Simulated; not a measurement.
**Nudged elastic band run: H4N2Si**

input.yaml

```yaml
crystal:
  periodic: [false, false, false]
  atoms:
    - { symbol: "N", position_ang: [-1.229983, 0.320214, -0.357592] }
    - { symbol: Si, position_ang: [-0.182557, -1.059926, -0.43213] }
    - { symbol: "N", position_ang: [1.235976, -0.403129, 0.318725] }
    - { symbol: H, position_ang: [-2.173857, 0.271395, -0.727929] }
    - { symbol: H, position_ang: [-1.030189, 1.240129, 0.030733] }
    - { symbol: H, position_ang: [1.374979, 0.53709, 0.684254] }
    - { symbol: H, position_ang: [2.066932, -0.973772, 0.438239] }
basis:
  gaussian: { orbitals: def2-SVP }
hamiltonian:
  xc: b3lyp
  dispersion: d4
neb:
  order_check: false
  images: 3
  f_tol: 0.05
  max_iterations: 60
  initial_path: idpp
  climbing: false
  final_atoms:
    - { symbol: "N", position_ang: [-1.22977219, 0.31981423, -0.35688658] }
    - { symbol: Si, position_ang: [-0.18102203, -1.05889667, -0.43637159] }
    - { symbol: "N", position_ang: [1.23584162, -0.40262028, 0.31784076] }
    - { symbol: H, position_ang: [-2.17390888, 0.27084471, -0.72660238] }
    - { symbol: H, position_ang: [-1.02977507, 1.23912793, 0.03281562] }
    - { symbol: H, position_ang: [2.0681687, -0.97199471, 0.43414342] }
    - { symbol: H, position_ang: [1.37176886, 0.53572579, 0.68936075] }
```

Run as:

```bash
$ dft run input.yaml --threads 1 --pin off --max-ram 2048MiB --backend cpu --events-out ev --progress --plain --runs-dir out
```

Output, in part (warnings, iteration lines, the closing report on the highest movable image, with atoms numbered from 0):

```
NEB end point (image 0): max|allowed force component| = 5.151e-3 eV/Å (the criterion of neb.relax_end_points is 1.000e-2)
NEB end point (image 4): max|allowed force component| = 1.189e-3 eV/Å (the criterion of neb.relax_end_points is 1.000e-2)
NEB iter   1: max|band force component| = 7.642e-1 eV/Å  barrier→ = 0.6749 eV  barrier← = 0.6749 eV  Δτ_max = 0.1943 Å  (122 SCF iters)
NEB iter   2: max|band force component| = 5.541e-1 eV/Å  barrier→ = 0.6491 eV  barrier← = 0.6491 eV  Δτ_max = 0.1186 Å  (83 SCF iters)
NEB iter   3: max|band force component| = 5.531e-1 eV/Å  barrier→ = 0.5986 eV  barrier← = 0.5986 eV  Δτ_max = 0.1840 Å  (76 SCF iters)
NEB iter   4: max|band force component| = 4.607e-1 eV/Å  barrier→ = 0.5510 eV  barrier← = 0.5511 eV  Δτ_max = 0.0680 Å  (83 SCF iters)
NEB iter   5: max|band force component| = 1.370e-1 eV/Å  barrier→ = 0.5283 eV  barrier← = 0.5284 eV  Δτ_max = 0.0343 Å  (72 SCF iters)
NEB iter   6: max|band force component| = 6.704e-2 eV/Å  barrier→ = 0.5248 eV  barrier← = 0.5248 eV  Δτ_max = 0.0195 Å  (70 SCF iters)
NEB iter   7: max|band force component| = 3.665e-2 eV/Å  barrier→ = 0.5243 eV  barrier← = 0.5244 eV  Δτ_max = 0.0000 Å  (143 SCF iters)
Total energy: -10918.94614383 eV, -401.2638696582 hartree
Atom 0 at    -1.361756    -0.100143    -0.005638 Å, force     0.020999     0.010692     0.011375 eV/Å
Atom 1 at     0.008735    -0.561067    -0.935954 Å, force    -0.003787    -0.021000     0.003690 eV/Å
Atom 2 at     1.254100     0.160254     0.145763 Å, force    -0.020180     0.016548    -0.036386 eV/Å
Atom 3 at    -2.325637    -0.310544    -0.251911 Å, force     0.003279     0.005011    -0.001600 eV/Å
Atom 4 at    -1.264312     0.426862     0.862775 Å, force    -0.021459    -0.009883     0.003349 eV/Å
Atom 5 at     1.826245     0.850024    -0.348568 Å, force     0.019427     0.020613     0.008574 eV/Å
Atom 6 at     1.923926    -0.533384     0.487834 Å, force     0.001722    -0.021981     0.010997 eV/Å
Dipole moment:    -0.046188     0.095620     0.166721 e Å
```

The forces met the threshold. No image climbed, so the highest image needn't sit at the top of the path. So few images can step over the top or miss a turn of the path.

Final band (atoms are numbered from 1 in the order of the input):

```
image  path coordinate (Å)  energy (eV)  dihedral N1–Si2–N3–H7 (°)
    0                 0.00         0.00                        180
    1                 0.81         0.24                        154
    2                 1.62         0.52                        121
    3                 2.42         0.24                         57
    4                 3.23         0.00                          0
```

The run took 37 s on 1 thread of Arm Neoverse V2, on a shared host, peak memory 0.12 GiB.
